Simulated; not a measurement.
## Relative stability

The two ends of one reaction step of CH$_{4}$N$_{2}$O, singlet (PBE0-D4/def2-TZVP).

A:

```json
{"atom": "H1", "x (Å)": "-0.4058", "y (Å)": "-1.8669", "z (Å)": "0.3726"}
{"atom": "N2", "x (Å)": "-0.3478", "y (Å)": "-1.1726", "z (Å)": "-0.3507"}
{"atom": "C3", "x (Å)": "-0.0433", "y (Å)": "0.0827", "z (Å)": "0.0822"}
{"atom": "O4", "x (Å)": "0.2867", "y (Å)": "0.8636", "z (Å)": "-0.9797"}
{"atom": "N5", "x (Å)": "-0.1114", "y (Å)": "0.4135", "z (Å)": "1.3046"}
{"atom": "H6", "x (Å)": "0.0450", "y (Å)": "-1.4614", "z (Å)": "-1.2288"}
{"atom": "H7", "x (Å)": "0.5015", "y (Å)": "1.7425", "z (Å)": "-0.6559"}
{"atom": "H8", "x (Å)": "0.0750", "y (Å)": "1.3985", "z (Å)": "1.4556"}
```

B:

```
atom    x (Å)    y (Å)    z (Å)
  H1  -0.1328  -0.7026   1.6691
  N2  -0.2329  -1.3271  -0.6850
  C3  -0.0128  -0.1675  -0.2420
  O4   0.1861   0.9189  -1.0315
  N5   0.0806   0.1088   1.1092
  H6  -0.1370  -1.3437  -1.6956
  H7   0.6745   1.5849  -0.5355
  H8  -0.4258   0.9282   1.4113
```

Basis: def2-TZVPP; cores frozen in the correlated methods. B3LYP uses VWN-RPA correlation.

**Question.** Which structure is lower at CCSD(T), and by how much? (To be estimated.)

**Answer.** The calculation gives: A, by 4.2 kJ/mol (electronic energy, against the other); a gap this small isn't resolved in one triple-zeta basis. By their contacts, A is CH₄N₂O ([NH][C]([NH2])[OH]) and B is CH₄N₂O ([NH][C]([NH2])[OH]).

All methods give the same order:

```csv
method,E(B) − E(A) (kJ/mol)
SPW92,7.0
PBE-D4,5.7
BLYP-D4,5.5
r2SCAN-D4,6.8
B97M-V,5.9
PBE0-D4,6.4
B3LYP-D4,6.3
r2SCAN0-D4,7.1
BHLYP-D4,6.9
CAM-B3LYP-D4,6.7
wB97X-V,6.1
wB97M-V,5.8
B2PLYP,6.2
PBE-QIDH,6.6
RPA on PBE,3.8
HF,7.3
MP2,5.8
CCSD,4.4
CCSD(T),4.2
```

T1 diagnostic: at most 0.013.

Labels in which every atom is bracketed show which atoms are joined, not bond orders.

For scale, one of the runs: CCSD(T)/def2-TZVPP, 180 basis functions, launched by `dft run in.yaml --threads 2 --pin off --events-out ev --progress --plain --max-ram 4352MiB`. Hardware: 2 CPU threads of an Arm Neoverse V1, shared host. Wall time 57 s; peak host memory 1.9 GiB.
